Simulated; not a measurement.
Results of LDA (PAW) for K3Sb (Fm-3m, No. 225; cell taken from a computed entry).

Run with plane-wave cutoff 520 eV, 8×8×8 k mesh, Fermi–Dirac smearing 0.01 eV, scalar-relativistic PAW data made under PBE.

Cell (relaxed with PBEsol):

K3Sb is taken in the cubic space group Fm-3m (No. 225), Pearson symbol cF16. Cell: a = 8.389 Å, b = 8.389 Å, c = 8.389 Å, α = 90.00°, β = 90.00°, γ = 90.00°. K1 on 4b sees 6 Sb at 4.194 Å (octahedral). K2 on 8c sees 4 Sb at 3.632 Å (tetrahedral). Sb on 4a is coordinated by 8 K at 3.632 Å and 6 K at 4.194 Å. (Neighbours: up to the widest gap in distance over summed covalent radii, below 1.35, at either atom; cation-cation and far metal-metal contacts left out.)
(The calculation used a cell of 4 atoms; values per cell refer to that cell.)

### Question
Predict the band gap.

### Answer

- band gap = 0.69 eV

Note: cell and atoms aren't relaxed at this level (pressure -1.1 GPa).

Spin–orbit coupling is not included; with these elements it can move the gap by several tenths of an eV or more.

Static lattice: no zero-point or thermal effects.
